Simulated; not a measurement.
# BFH3P: rigid scan of one bond length, by script

How does the energy of BFH3P change as one bond is stretched? A script is to give a rigid scan of one bond length; the system is BFH3P. SMILES: FBP.

Program: an electronic-structure code, driven from Python. Level of theory: r2SCAN/def2-SVP. These are calculated values, not measurements.

**1. The system**

Bond lengths: F1–B2 1.444 Å, B2–P3 1.928 Å, B2–H4 1.181 Å, P3–H5 1.453 Å, P3–H6 1.453 Å. Angles: F1–B2–P3 120.0°, F1–B2–H4 120.0°, P3–B2–H4 120.0°, B2–P3–H5 93.7°, B2–P3–H6 93.7°, H5–P3–H6 95.0°.

No structure file is read: the coordinates are typed or built in the script.

**2. The script**

File run_scan.py:

```python
import warnings

import dft as az
import matplotlib.pyplot as plt
import numpy as np


def main() -> None:
    warnings.simplefilter("ignore", az.DeckWarning)

    geometry_ang = [
        ("F", (1.9333, -0.7225, -0.5949)),
        ("B", (0.8261, -0.0491, 0.0424)),
        ("P", (-0.9772, -0.383, -0.5539)),
        ("H", (1.0253, 0.706, 0.9286)),
        ("H", (-1.32, 1.0274, -0.6141)),
        ("H", (-1.4875, -0.5788, 0.792)),
    ]
    system = az.Crystal.molecule()
    for symbol, xyz in geometry_ang:
        system = system.atom(symbol, xyz)

    symbols = [site.symbol for site in system.cartesian_sites]
    start = np.array([site.position_ang for site in system.cartesian_sites])
    axis = (start[1] - start[2]) / np.linalg.norm(start[1] - start[2])
    moving = [0, 1, 3]
    lengths, energies = [1.697, 1.774, 1.851, 1.928, 2.006, 2.083, 2.16, 2.276], []
    for length in lengths:
        xyz = start.copy()
        xyz[moving] += (length - np.linalg.norm(start[1] - start[2])) * axis
        point = az.Crystal.molecule()
        for symbol, place in zip(symbols, xyz):
            point = point.atom(symbol, place.tolist())
        job = point.calculation().basis(gaussian="def2-SVP").functional("r2scan")
        data = job.run(threads=1).report
        energies.append(data["free_energy_ev"])
        print(f"r = {length:6.3f} A  E = {energies[-1]:.5f} eV  <S^2> = {abs(data['mean_field']['state']['spin_squared']):.3f}")

    fit = np.polynomial.Polynomial.fit(lengths, np.array(energies) - min(energies), 4).convert()
    roots = [r.real for r in fit.deriv().roots() if abs(r.imag) < 1e-9 and fit.deriv(2)(r.real) > 0]
    r_e = min(roots, key=lambda r: abs(r - lengths[int(np.argmin(energies))]))
    print(f"minimum of the fit at {r_e:.4f} A, force constant {fit.deriv(2)(r_e):.2f} eV/A^2")
    plt.figure(figsize=(4.5, 3))
    plt.plot(lengths, np.array(energies) - min(energies), "o-")
    plt.xlabel("bond length (A)")
    plt.ylabel("E - E(min) (eV)")
    plt.tight_layout()
    plt.savefig("scan.png", dpi=100)


if __name__ == "__main__":
    main()
```

**3. What the engine is handed**

The engine receives this input (first run):

```yaml
crystal:
  periodic: [false, false, false]
  atoms:
    - { symbol: F, position_ang: [1.7168629997238478, -0.762575591633232, -0.6664695576247266] }
    - { symbol: B, position_ang: [0.6096629997238477, -0.08917559163323197, -0.029169557624726637] }
    - { symbol: P, position_ang: [-0.9772, -0.383, -0.5539] }
    - { symbol: H, position_ang: [0.8088629997238479, 0.665924408366768, 0.8570304423752734] }
    - { symbol: H, position_ang: [-1.32, 1.0274, -0.6141] }
    - { symbol: H, position_ang: [-1.4875, -0.5788, 0.792] }
basis:
  gaussian:
    orbitals: def2-SVP
hamiltonian:
  xc: r2scan
```

**4. Running it**

Started as:

```console
$ python run_scan.py
```

The program printed:

```text
r =  1.697 A  E = -12722.63431 eV  <S^2> = 0.000
r =  1.774 A  E = -12723.03944 eV  <S^2> = 0.000
r =  1.851 A  E = -12723.25547 eV  <S^2> = 0.000
r =  1.928 A  E = -12723.33460 eV  <S^2> = 0.000
r =  2.006 A  E = -12723.31475 eV  <S^2> = 0.000
r =  2.083 A  E = -12723.22521 eV  <S^2> = 0.000
r =  2.160 A  E = -12723.08722 eV  <S^2> = 0.000
r =  2.276 A  E = -12722.82077 eV  <S^2> = 0.000
minimum of the fit at 1.9473 A, force constant 15.21 eV/A^2
```

Wall time 19 s (1 thread of Arm Neoverse V1, shared host); peak memory 0.21 GiB.

**5. Inputs of later runs**

The engine's inputs for some of the other runs:

Run 3, against run 1:

```diff
@@ -4,2 +4,2 @@
-    - { symbol: F, position_ang: [1.7168629997238478, -0.762575591633232, -0.6664695576247266] }
-    - { symbol: B, position_ang: [0.6096629997238477, -0.08917559163323197, -0.029169557624726637] }
+    - { symbol: F, position_ang: [1.8608682454265422, -0.7359115027183928, -0.6188511203084084] }
+    - { symbol: B, position_ang: [0.7536682454265422, -0.0625115027183927, 0.018448879691591598] }
@@ -7 +7 @@
-    - { symbol: H, position_ang: [0.8088629997238479, 0.665924408366768, 0.8570304423752734] }
+    - { symbol: H, position_ang: [0.9528682454265424, 0.6925884972816072, 0.9046488796915916] }
```

Run 6, against run 1:

```diff
@@ -4,2 +4,2 @@
-    - { symbol: F, position_ang: [1.7168629997238478, -0.762575591633232, -0.6664695576247266] }
-    - { symbol: B, position_ang: [0.6096629997238477, -0.08917559163323197, -0.029169557624726637] }
+    - { symbol: F, position_ang: [2.0778112129786535, -0.6957422259116218, -0.5471142537020068] }
+    - { symbol: B, position_ang: [0.9706112129786535, -0.022342225911621782, 0.0901857462979932] }
@@ -7 +7 @@
-    - { symbol: H, position_ang: [0.8088629997238479, 0.665924408366768, 0.8570304423752734] }
+    - { symbol: H, position_ang: [1.1698112129786538, 0.7327577740883782, 0.9763857462979931] }
```

Run 7, against run 1:

```diff
@@ -4,2 +4,2 @@
-    - { symbol: F, position_ang: [1.7168629997238478, -0.762575591633232, -0.6664695576247266] }
-    - { symbol: B, position_ang: [0.6096629997238477, -0.08917559163323197, -0.029169557624726637] }
+    - { symbol: F, position_ang: [2.1498138358300007, -0.6824101814542022, -0.5233050350438477] }
+    - { symbol: B, position_ang: [1.0426138358300008, -0.009010181454202147, 0.1139949649561523] }
@@ -7 +7 @@
-    - { symbol: H, position_ang: [0.8088629997238479, 0.665924408366768, 0.8570304423752734] }
+    - { symbol: H, position_ang: [1.2418138358300008, 0.7460898185457978, 1.0001949649561523] }
```

**6. The engine's runs**

The 8 runs, in the order started:

| run | distance (Å) | energy from run 4 (eV) | SCF cycles | CPU time (s) |
| --- | --- | --- | --- | --- |
| 1 | 1.70 | 0.7003 | 14 | 2.2 |
| 2 | 1.77 | 0.2952 | 14 | 2.2 |
| 3 | 1.85 | 0.0791 | 14 | 2.1 |
| 4 | 1.93 | 0.0000 | 14 | 2.1 |
| 5 | 2.01 | 0.0199 | 14 | 2.1 |
| 6 | 2.08 | 0.1094 | 14 | 2.1 |
| 7 | 2.16 | 0.2474 | 15 | 2.3 |
| 8 | 2.28 | 0.5138 | 15 | 2.3 |

**7. Results**

```
                        quantity     value
bond length at the fit's minimum  1.9473 Å
                   runs compared         8
                 range of energy  0.700 eV
      lowest point, distance (Å)      1.93
```

What this shows: The lowest point, at 1.93, lies inside the range. The ends stand 0.7 and 0.514 eV above it. The rest of the molecule is held rigid at a force-field or estimated start geometry, and the basis set is modest; single-reference methods fail as a bond breaks. The orbitals are restricted, so S² is zero by construction.
